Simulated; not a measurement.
This geometry of C₂H₄OS (8 atoms, charge 0, multiplicity 1) is a first-order saddle point.

Level of theory: RKS BHLYP/def2-SVP.

```xyz
8
Properties=species:S:1:pos:R:3
C -0.538 1.040 -0.113
S 0.868 0.355 0.814
C 0.763 -1.339 0.158
O 1.321 -1.705 -0.816
H -0.350 1.000 -1.186
H -0.625 2.082 0.197
H -1.470 0.524 0.128
H 0.124 -2.013 0.762
```

Q: Which two structures does it join? (They come from a converged band through this point; their orientation in space is the band's.)

A: No bond is made or broken. The dihedral C1–S2–C3–O4 goes from 0 to -180°.

Image 0:

```xyz
8
Properties=species:S:1:pos:R:3
C -0.499 1.062 -0.174
S 0.488 0.191 1.062
C 0.678 -1.353 0.248
O 0.234 -1.631 -0.820
H 0.050 1.137 -1.112
H -0.695 2.057 0.224
H -1.439 0.537 -0.345
H 1.275 -2.057 0.860
```

Image 6:

```xyz
8
Properties=species:S:1:pos:R:3
C -0.488 1.063 -0.152
S 0.499 0.166 1.070
C 0.686 -1.383 0.239
O 1.282 -2.303 0.687
H 0.050 1.178 -1.094
H -0.670 2.053 0.267
H -1.450 0.577 -0.322
H 0.184 -1.409 -0.751
```

Q: How far does it lie above each of them?

A: 57.4 kJ/mol above the first and 41.6 kJ/mol above the second. This is the barrier of this one path; another mechanism may lie lower.

Time of the run: 3.9 min on 1 thread of Intel(R) Xeon(R) Platinum 8259CL CPU @ 2.50GHz (Skylake/Cascade Lake) (shared host), peak memory 0.17 GiB.
